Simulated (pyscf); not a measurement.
Single points on ωB97X-D3(BJ)/def2-SVP structures (PySCF, gas phase).

Task: `[OH][In]([OH])[OH]` + `[SH2]` -> `[OH][In]([OH])[SH]` + `[OH2]`
Surface: singlet. Broken: In–O, H–S. Formed: In–S, H–O. Give ΔE‡ and ΔE from ωB97M-D3(BJ)/def2-TZVP, relative to the separated reactants.

Result: ΔE‡ = -33.6 kJ/mol, ΔE = -68.3 kJ/mol. Zero-point energy shifts the barrier by +3.3 kJ/mol. It is a four-centre exchange, with an imaginary mode of 460i cm⁻¹. On the reactant side the descent ends in an adduct with a In–S contact, 70.1 kJ/mol under the separated species and 16.5 kJ/mol under the saddle at ωB97X-D3(BJ)/def2-TZVP. On the product side the descent ends in an adduct with a In–O contact (not fully relaxed), 74.5 kJ/mol under the separated species and 102.6 kJ/mol under the saddle at ωB97X-D3(BJ)/def2-TZVP. At ωB97M-D3(BJ) the saddle lies under the separated reactants, which points to a path from their complex (located at ωB97X-D3(BJ) alone). What is counted as formed (In–S) is already present as a longer contact in the reactant adduct; forming that adduct is a step of its own. What is counted as broken (In–O) persists as a longer contact in the product adduct; parting that adduct is a step of its own. At ωB97X-D3(BJ)/def2-TZVP the barrier from the zero used here is -53.6 kJ/mol. One saddle was located; it need not be the lowest between these sides. Elements past Kr carry the def2 core potentials, without spin-orbit coupling.
